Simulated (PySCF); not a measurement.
Gas-phase reaction: 2 C2Cl4 + C4H8 (1-butene) = 4 t-C2H2Cl2

Method: PySCF energies plus ideal-gas RRHO corrections (1 bar). † marks an energy on the PBE0/def2-TZVP geometry and frequencies; other levels use their own. MP2 freezes the core. 6-31G* has spherical d functions here. All species are closed-shell singlets. B3LYP is the form with VWN-RPA correlation. MP2 isn't extrapolated to the basis-set limit.

| level | ΔH°(298 K), kJ |
|---|---|
| B3LYP/def2-TZVP† | ___ |
| BLYP/def2-TZVP† | -9 |
| HF/6-31G* | -31 |
| HF/def2-TZVP† | ___ |
| M06-2X/def2-TZVP† | 44 |
| MP2/def2-SVP† | ___ |
| PBE/def2-TZVP† | 41 |
| ωB97M-V/def2-TZVP† | ___ |

Problem. What belongs in the gaps?

Solution. 
- B3LYP/def2-TZVP†, ΔH°(298 K), kJ: 5
- HF/def2-TZVP†, ΔH°(298 K), kJ: -32
- MP2/def2-SVP†, ΔH°(298 K), kJ: 82
- ωB97M-V/def2-TZVP†, ΔH°(298 K), kJ: 51
